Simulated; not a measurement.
Input file for the program: R-B3LYP/def2-TZVPPD on CH4 (SMILES C). Files ending in .json are basis or fitting sets from the Basis Set Exchange.

Input:
```yaml
crystal:
  periodic: [false, false, false]
  atoms:
    - {symbol: C, position_ang: [0.00177899, -0.09046503, 0.20816642]}
    - {symbol: H, position_ang: [0.38483717, -0.03687533, -0.80989607]}
    - {symbol: H, position_ang: [-0.33411219, -1.10567794, 0.41539288]}
    - {symbol: H, position_ang: [0.79038180, 0.18139651, 0.90802214]}
    - {symbol: H, position_ang: [-0.83479929, 0.59879233, 0.31607937]}
basis:
  gaussian:
    orbitals: def2-TZVPPD.json
hamiltonian:
  xc: {name: B3LYP}
scf: {lower_state_search: off}
```

It printed:

```
Functional definition: B3LYP
[...]
these checks for a lower state are left out or cut short: stability, starts, cluster_reference, orbital_swaps, neighbouring_geometries, increment
integrals: 0.01 GiB planned
410 factors; their error is unknown
mean field: 0.21 GiB planned
mean field evaluation 1: about -1097.5707 eV, gradient 5.0e1 eV
mean field evaluation 2: about -1095.4070 eV, gradient 5.4e1 eV
mean field evaluation 4: about -1103.1404 eV, gradient 6.3e-2 eV
mean field evaluation 8: about -1103.1264 eV, gradient 1.1e-3 eV
mean field -1103.12639185 eV, -40.5391471745 hartree, gradient 3.3e-6 eV, S^2 0.000000; 0 other end points of the search recorded, 0 dependent functions left out
reference -1103.12658145 eV, -40.5391541422 hartree; 5, 5 occupied and 100, 100 virtual orbitals, 410 factors
Total energy: -1103.12658145 eV, -40.5391541422 hartree
Checks for a lower state left out: stability, starts, cluster_reference, orbital_swaps, neighbouring_geometries, increment
```

Self-consistency was reached.

Cost: about 0.8 core-seconds (a rough figure).
